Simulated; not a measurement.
The first iterations of a band of C$_{2}$H$_{4}$FNS (9 atoms, charge 0, multiplicity 1).

These are results of RKS B3LYP-D4/6-31G* in the program, not measurements.

```yaml
movable_images: 8
climbing_image: no
spring: 5.0 eV/Å²
optimiser: quadratic models (default)
start_path: IDPP
force_threshold: 0.03 eV/Å
iteration_limit: 46
end_points: relaxed
```

Initial state:

```xyz
9
Properties=species:S:1:pos:R:3
N -1.286 -0.250 0.196
C -0.093 0.225 0.567
S 0.252 0.964 2.012
C 0.993 0.036 -0.474
F 0.501 -0.601 -1.617
H -1.397 -0.686 -0.710
H -2.075 -0.172 0.823
H 1.798 -0.574 -0.053
H 1.396 1.011 -0.762
```

Final state:

```xyz
9
Properties=species:S:1:pos:R:3
N -1.287 -0.249 0.196
C -0.093 0.224 0.568
S 0.252 0.962 2.013
C 0.993 0.035 -0.474
F 0.501 -0.602 -1.616
H -2.076 -0.170 0.822
H -1.397 -0.684 -0.711
H 1.799 -0.574 -0.053
H 1.395 1.011 -0.762
```

| iteration | highest image above the first end (eV) | largest band force component (eV/Å) |
| --- | --- | --- |
| 1 | 1.523 | 2.711 |
| 2 | 1.406 | 1.385 |
| 3 | 1.354 | 0.371 |
| 4 | 1.320 | 0.598 |

**Question.** Does the band converge within its limit, and where does its top end?

**Answer.** The run converged. It ended after 12 iterations with the highest image 1.105 eV above the first end. No image climbed, so the highest image needn't sit at the top of the path.

Run time: 5.3 min on 1 thread of Arm Neoverse V2, with other jobs on the host, peak memory 0.27 GiB.
